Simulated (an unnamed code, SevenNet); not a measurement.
# 1T (CdI2-type) HfTe₂: enthalpy of formation by level of theory

No measured value is used here.

| level (code) | value (eV/atom) |
|---|---|
| SevenNet-0 | -0.839 |
| LDA (unnamed code) | -0.816 |
| PBE (unnamed code) | -0.826 |
| PBEsol (unnamed code) | -0.813 |
| PBE-D3(BJ) (unnamed code) | -0.815 |
| PBE-D4 (unnamed code) | -0.816 |
| rVV10 (unnamed code) | ___ |
| HSE06 (unnamed code) | ___ |
| PBE0 (unnamed code) | ___ |

Question: Complete the blanks.

Answer: 
- rVV10 (unnamed code), value (eV/atom): -0.760
- HSE06 (unnamed code), value (eV/atom): -1.010
- PBE0 (unnamed code), value (eV/atom): -1.017

Density-functional levels without +SOC have no spin–orbit coupling, which shifts binding energies of heavy elements. SevenNet-0, LDA, PBE, PBEsol, PBE-D3(BJ), PBE-D4, rVV10, HSE06, PBE0: the relaxation could not lower the start's symmetry, so the cell can be a saddle point above a distorted one. LDA: LDA has no dispersion term either, though it tends to give short spacings of layers, chains or molecules. PBE, PBEsol, HSE06, PBE0: the cell comes from a level without a dispersion term, which matters for the spacing of layers, chains or molecules. Each level is taken at its own relaxed cell. The unnamed code's density-functional and Hartree–Fock values are scalar-relativistic unless marked +SOC, with PAW data made under PBE.

Machine-learned potentials (SevenNet-0) are trained on DFT data: a solid inside that data is no test of them.
